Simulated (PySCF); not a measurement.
Molfile (atoms numbered from 1):
```
C5H6O
     RDKit          3D

 12 12  0  0  0  0  0  0  0  0999 V2000
    1.6222    0.1135    0.9968 C   0  0  0  0  0  0  0  0  0  0  0  0
    0.3629    0.0275    0.2295 C   0  0  0  0  0  0  0  0  0  0  0  0
   -0.2709   -0.9832   -0.4162 C   0  0  0  0  0  0  0  0  0  0  0  0
   -1.4554   -0.4242   -0.9853 C   0  0  0  0  0  0  0  0  0  0  0  0
   -1.4525    0.8825   -0.6394 C   0  0  0  0  0  0  0  0  0  0  0  0
   -0.3551    1.1718    0.0991 O   0  0  0  0  0  0  0  0  0  0  0  0
    1.4480    0.5137    1.9990 H   0  0  0  0  0  0  0  0  0  0  0  0
    2.3473    0.7654    0.5015 H   0  0  0  0  0  0  0  0  0  0  0  0
    2.0635   -0.8781    1.0933 H   0  0  0  0  0  0  0  0  0  0  0  0
    0.0680   -2.0051   -0.4803 H   0  0  0  0  0  0  0  0  0  0  0  0
   -2.2062   -0.9302   -1.5712 H   0  0  0  0  0  0  0  0  0  0  0  0
   -2.1263    1.7014   -0.8279 H   0  0  0  0  0  0  0  0  0  0  0  0
  1  2  1  0
  2  3  2  0
  3  4  1  0
  4  5  2  0
  5  6  1  0
  6  2  1  0
  1  7  1  0
  1  8  1  0
  1  9  1  0
  3 10  1  0
  4 11  1  0
  5 12  1  0
M  END
```

- shieldings: GIAO B97-2/pcSseg-2
- PBE0-D3(BJ)/def2-TZVP geometry
- run in PySCF
- relativity neglected, averaged over atoms made equivalent by symmetry, fast rotation or ring inversion, one conformer, no solvent model

Scale: TMS for 13C and 1H; H2O for 17O (reference shieldings calculated alike).

```json
{"atoms": "H7/H8/H9", "nucleus": "1H", "count": "3", "δ (ppm)": "2.35"}
{"atoms": "C5", "nucleus": "13C", "count": "1", "δ (ppm)": "147.3"}
{"atoms": "H12", "nucleus": "1H", "count": "1", "δ (ppm)": "?"}
{"atoms": "H11", "nucleus": "1H", "count": "1", "δ (ppm)": "6.48"}
{"atoms": "H10", "nucleus": "1H", "count": "1", "δ (ppm)": "?"}
{"atoms": "C3", "nucleus": "13C", "count": "1", "δ (ppm)": "112.3"}
{"atoms": "C4", "nucleus": "13C", "count": "1", "δ (ppm)": "?"}
{"atoms": "C1", "nucleus": "13C", "count": "1", "δ (ppm)": "16.1"}
{"atoms": "O6", "nucleus": "17O", "count": "1", "δ (ppm)": "304.4"}
{"atoms": "C2", "nucleus": "13C", "count": "1", "δ (ppm)": "159.7"}
```

Q: Estimate the values marked ?.

A: 
- C4: 116.5 ppm, aromatic CH
- H12: 7.48 ppm, hydrogen on an aromatic CH next to the ring oxygen; it sits in the deshielding region of the aromatic ring current
- H10: 6.19 ppm, hydrogen on an aromatic CH; aromatic region

Shifts are as computed. Against solution values, carbons near 30 ppm lie about +3 ppm off and those near 130 ppm about +7 ppm. Of 1211 compounds with measured shifts, 218 miss one by over three times the rms of a fit or turn the order of signals round; such compounds aren't used in these exercises. Unscaled 17O shifts of doubly bonded oxygen tend to come out too high, by tens of ppm or more. Experimental scales use liquid or dissolved standards, which lie at an offset from isolated H2O (liquid H2O: subtract about 36 ppm).

Timing: the B97-2/pcSseg-2 NMR shielding run behind this (12 atoms in its input) took 32 s of wall time on one thread of Arm Neoverse V1, with a peak memory of 1.4 GiB. The host was shared with other jobs.
